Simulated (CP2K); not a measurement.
**Si2NH7 (SMILES [SiH3]N[SiH3]): B3LYP/6-31G(d) (spherical functions)**

What is the energy change on altering one bond length of Si2NH7 at B3LYP/6-31G* (spherical functions)? 

Program for the calculation: CP2K 2026.2.

2 further runs of the same task are left out: 1 that didn't finish, 1 set aside as unsound or not needed.

**1. The structure to begin with**

Si2NH7 has 10 atoms, charge 0, and is taken as a singlet. As SMILES, `[SiH3]N[SiH3]`. The coordinates come from a PBE0-D4/def2-TZVP relaxation.

Bond lengths: Si1–N2 1.726 Å, N2–Si3 1.726 Å, Si1–H4 1.484 Å, Si1–H5 1.490 Å, Si1–H6 1.488 Å, N2–H7 1.011 Å, Si3–H8 1.484 Å, Si3–H9 1.488 Å, Si3–H10 1.490 Å. Some angles: Si1–N2–Si3 128.9°, Si1–N2–H7 115.5°, Si3–N2–H7 115.5°, N2–Si1–H4 107.4°, N2–Si1–H5 112.6°, N2–Si1–H6 110.9°, N2–Si3–H8 107.4°, N2–Si3–H9 110.9°, N2–Si3–H10 112.6°, H4–Si1–H5 109.0°.

**2. A single-point energy at B3LYP/6-31G(d) (spherical functions)**

Input file qs.inp:

```
&GLOBAL
   PROJECT_NAME qs
   RUN_TYPE ENERGY
   PRINT_LEVEL MEDIUM
&END GLOBAL
&FORCE_EVAL
   METHOD QUICKSTEP
   &DFT
      BASIS_SET_FILE_NAME ./6_31gs.basis
      POTENTIAL_FILE_NAME POTENTIAL
      &QS
         METHOD GAPW
         EPS_DEFAULT 1.0E-10
      &END QS
      &MGRID
         CUTOFF 280
         REL_CUTOFF 50
         NGRIDS 4
      &END MGRID
      &POISSON
         PERIODIC NONE
         POISSON_SOLVER MULTIPOLE
      &END POISSON
      &SCF
         SCF_GUESS ATOMIC
         EPS_SCF 1.0E-07
         MAX_SCF 80
         ADDED_MOS 10
         &DIAGONALIZATION
            ALGORITHM STANDARD
         &END DIAGONALIZATION
         &MIXING
            METHOD DIRECT_P_MIXING
            ALPHA 0.4
         &END MIXING
      &END SCF
      &XC
         &XC_FUNCTIONAL
            &HYB_GGA_XC_B3LYP
            &END HYB_GGA_XC_B3LYP
         &END XC_FUNCTIONAL
         &HF
            FRACTION 0.2
            &SCREENING
               EPS_SCHWARZ 1.0E-10
            &END SCREENING
            &MEMORY
               MAX_MEMORY 1050
            &END MEMORY
         &END HF
      &END XC
      &PRINT
         &MOMENTS
            PERIODIC F
            REFERENCE COM
            MAX_MOMENT 1
         &END MOMENTS
         &MO ON
            ENERGIES T
            OCCUPATION_NUMBERS T
            NDIGITS 6
            &EACH
               QS_SCF 0
            &END EACH
            ADD_LAST NUMERIC
         &END MO
         &LOWDIN ON
         &END LOWDIN
         &HIRSHFELD OFF
         &END HIRSHFELD
      &END PRINT
   &END DFT
   &SUBSYS
      &CELL
         ABC 11.7 10.7 11.2
         PERIODIC NONE
      &END CELL
      &COORD
         Si    -1.042800     0.758390    -0.879990
         N      0.119990     0.500410     0.368670
         Si     0.995830    -0.935260     0.755390
         H     -1.373610    -0.567260    -1.458240
         H     -0.532280     1.645360    -1.962590
         H     -2.274280     1.393560    -0.336440
         H      0.361990     1.317290     0.912940
         H      0.403090    -2.042290    -0.034740
         H      0.897240    -1.243020     2.208320
         H      2.444830    -0.827180     0.426680
      &END COORD
      &TOPOLOGY
         &CENTER_COORDINATES
         &END CENTER_COORDINATES
      &END TOPOLOGY
      &KIND Si
         BASIS_SET 6-31Gs
         POTENTIAL ALL
         LEBEDEV_GRID 194
         RADIAL_GRID 100
      &END KIND
      &KIND N
         BASIS_SET 6-31Gs
         POTENTIAL ALL
         LEBEDEV_GRID 194
         RADIAL_GRID 100
      &END KIND
      &KIND H
         BASIS_SET 6-31Gs
         POTENTIAL ALL
         LEBEDEV_GRID 194
         RADIAL_GRID 100
      &END KIND
   &END SUBSYS
&END FORCE_EVAL
```

Started as:

```console
$ OMP_NUM_THREADS=1 cp2k.psmp -i qs.inp -o qs.out
```

Standard output:

```text
CP2K| version string:                                       CP2K version 2026.2
[...]
 GLOBAL| Method name                                                        CP2K
[...]
 GLOBAL| Run type                                                         ENERGY
[...]
 DFT| Spin restricted Kohn-Sham (RKS) calculation                            RKS
 DFT| Multiplicity                                                             1
[...]
 DFT| Charge                                                                   0
[...]
 FUNCTIONAL| HYB_GGA_XC_B3LYP:
[...]
 QS| Method:                                                                GAPW
[...]
 QS| Density cutoff [a.u.]:                                                140.0
[...]
 QS| Relative density cutoff [a.u.]:                                        25.0
[...]
                             - Atoms:                                         10
[...]
                             - Spherical basis functions:                     64
[...]
 Number of electrons:                                                         42
[...]
     1 P_Mix/Diag. 0.40E+00    4.7     0.49607844      -638.2500196212 -6.38E+02
[...]
    13 DIIS/Diag.  0.10E-06    1.8     0.00000006      -637.9735975197 -4.66E-12
  *** SCF run converged in    13 steps ***
[...]
  Overlap energy of the core charge distribution:               0.00000041924240
  Self energy of the core charge distribution:               -308.99370894472543
  Core Hamiltonian energy:                                   -327.36749121200467
  Hartree energy:                                              88.68497798291612
  Exchange-correlation energy:                                -13.50307036805290
  Hartree-Fock Exchange energy:                                -9.97555598164426
[...]
                     Mulliken Population Analysis
 #  Atom  Element  Kind  Atomic population                           Net charge
       1     Si       1         13.504578                              0.495422
       2     N        2          7.824056                             -0.824056
       3     Si       1         13.504782                              0.495218
       4     H        3          1.077753                             -0.077753
       5     H        3          1.089539                             -0.089539
       6     H        3          1.086378                             -0.086378
       7     H        3          0.659694                              0.340306
       8     H        3          1.077925                             -0.077925
       9     H        3          1.086119                             -0.086119
      10     H        3          1.089177                             -0.089177
 # Total charge                             42.000000                 -0.000000
[...]
  Dipole moment [Debye]
    X=  0.2285066E+00 Y=  0.7535849E+00 Z=  0.4986878E+00  Total=      0.9320917
 ENERGY| Total FORCE_EVAL ( QS ) energy [hartree]           -637.973597519679515
[...]
```

Run time: 28 s. Hardware: 1 thread of Arm Neoverse V1, shared host; peak memory 0.74 GiB.

**3. The distorted shape**

Input file molecule.xyz:

```xyz
10

Si    -0.924489     1.127710    -2.623546
N      0.238301     0.869730    -1.374886
Si     1.114141    -0.565940    -0.988166
H     -1.255299    -0.197940    -3.201796
H     -0.413969     2.014680    -3.706146
H     -2.155969     1.762880    -2.079996
H      0.480301     1.686610    -0.830616
H      0.521401    -1.672970    -1.778296
H      0.897240    -1.243020     2.208320
H      2.563141    -0.457860    -1.316876
```

Input file calc.inp:

```
&force_eval
   method QUICKSTEP
   &dft
      basis_set_file_name ./6_31gs.basis
      potential_file_name POTENTIAL
      # Quickstep
      &qs
         method GAPW
         eps_default 1.0E-10
      &end qs
      # real-space grids
      &mgrid
         cutoff 280
         rel_cutoff 50
         ngrids 4
      &end mgrid
      # no periodic images
      &poisson
         periodic NONE
         poisson_solver MULTIPOLE
      &end poisson
      # SCF settings
      &scf
         scf_guess ATOMIC
         eps_scf 1.0E-07
         max_scf 40
         &ot
            minimizer DIIS
            preconditioner FULL_ALL
         &end ot
         &outer_scf
            eps_scf 1.0E-07
            max_scf 10
         &end outer_scf
      &end scf
      &xc
         &xc_functional
            &hyb_gga_xc_b3lyp
            &end hyb_gga_xc_b3lyp
         &end xc_functional
         &hf
            fraction 0.2
            &screening
               eps_schwarz 1.0E-10
            &end screening
            &memory
               max_memory 1050
            &end memory
         &end hf
      &end xc
      &print
         &moments
            periodic F
            reference COM
            max_moment 1
         &end moments
         &mo_cubes
            nlumo 3
            nhomo -1
            write_cube F
         &end mo_cubes
         &lowdin ON
         &end lowdin
         &hirshfeld OFF
         &end hirshfeld
      &end print
   &end dft
   &subsys
      &cell
         abc 11.7 10.7 12.9
         periodic NONE
      &end cell
      &topology
         coord_file_name molecule.xyz
         coord_file_format XYZ
         &center_coordinates
         &end center_coordinates
      &end topology
      &kind Si
         basis_set 6-31Gs
         potential ALL
         lebedev_grid 194
         radial_grid 100
      &end kind
      &kind N
         basis_set 6-31Gs
         potential ALL
         lebedev_grid 194
         radial_grid 100
      &end kind
      &kind H
         basis_set 6-31Gs
         potential ALL
         lebedev_grid 194
         radial_grid 100
      &end kind
   &end subsys
&end force_eval
&global
   project calc
   run_type ENERGY
   print_level MEDIUM
&end global
```

Started as:

```console
$ OMP_NUM_THREADS=1 cp2k.psmp calc.inp > calc.out
```

Standard output:

```text
CP2K| version string:                                       CP2K version 2026.2
[...]
 GLOBAL| Method name                                                        CP2K
[...]
 GLOBAL| Run type                                                         ENERGY
[...]
 GENERATE| WARNING:: No connections detected for Hydrogen - Atom Nr:         9 !
 GENERATE|  Preliminary Number of Bonds generated:                             0
 GENERATE|  Achieved consistency in connectivity generation.
[...]
 DFT| Spin restricted Kohn-Sham (RKS) calculation                            RKS
 DFT| Multiplicity                                                             1
[...]
 DFT| Charge                                                                   0
[...]
 FUNCTIONAL| HYB_GGA_XC_B3LYP:
[...]
 QS| Method:                                                                GAPW
[...]
 QS| Density cutoff [a.u.]:                                                140.0
[...]
 QS| Relative density cutoff [a.u.]:                                        25.0
[...]
                             - Atoms:                                         10
[...]
                             - Spherical basis functions:                     64
[...]
 Number of electrons:                                                         42
[...]
     1 OT DIIS     0.15E+00    4.9     0.46771861      -601.4198670694 -6.01E+02
[...]
    13 OT DIIS     0.15E+00    2.1     0.00000006      -637.8162515294  2.31E-11
  *** SCF run converged in    13 steps ***
[...]
  Overlap energy of the core charge distribution:               0.00000038988043
  Self energy of the core charge distribution:               -308.99370894472543
  Core Hamiltonian energy:                                   -327.61876900295141
  Hartree energy:                                              88.95314684525908
  Exchange-correlation energy:                                -13.37615380314821
  Hartree-Fock Exchange energy:                                -9.92958239171681
[...]
                     Mulliken Population Analysis
 #  Atom  Element  Kind  Atomic population                           Net charge
       1     Si       1         13.498504                              0.501496
       2     N        2          7.796993                             -0.796993
       3     Si       1         13.580081                              0.419919
       4     H        3          1.072132                             -0.072132
       5     H        3          1.077128                             -0.077128
       6     H        3          1.073822                             -0.073822
       7     H        3          0.639410                              0.360590
       8     H        3          1.052701                             -0.052701
       9     H        3          1.159970                             -0.159970
      10     H        3          1.049260                             -0.049260
 # Total charge                             42.000000                 -0.000000
[...]
  Dipole moment [Debye]
    X=  0.4431549E-01 Y=  0.1858118E+01 Z= -0.2687788E+01  Total=      3.2678389
[...]
 HOMO - LUMO gap [eV] :    2.474164
 ENERGY| Total FORCE_EVAL ( QS ) energy [hartree]           -637.816251529371584
[...]
```

It took 1.9 min on 1 thread of Arm Neoverse V1, shared host; peak memory 0.8 GiB.

**4. Results**

At B3LYP/6-31G* (spherical functions):

| quantity | value |
| --- | --- |
| first shape: total energy | -637.97360 Eh |
| first shape: dipole moment | 0.93 D |
| first shape: HOMO energy | -7.03 eV |
| first shape: LUMO energy | 0.21 eV |
| first shape: HOMO–LUMO gap | 7.24 eV |
| distorted shape: total energy | -637.81625 Eh |
| distorted shape: dipole moment | 3.27 D |
| distorted shape: HOMO energy | -5.72 eV |
| distorted shape: LUMO energy | -3.25 eV |
| distorted shape: HOMO–LUMO gap | 2.47 eV |
| energy change with the Si3–H9 bond stretched from 1.488 to 3.275 Å | 4.282 eV |

In words: One bond (distorted shape) is far stretched, which a spin-restricted single reference describes badly; a broken-symmetry solution may lie lower. With the Si3–H9 bond stretched from 1.488 to 3.275 Å the energy rises by 4.28 eV (413 kJ/mol). The first shape isn't relaxed at this level, so the change isn't measured from a minimum. A restricted reference can't describe the breaking bond well at this length.
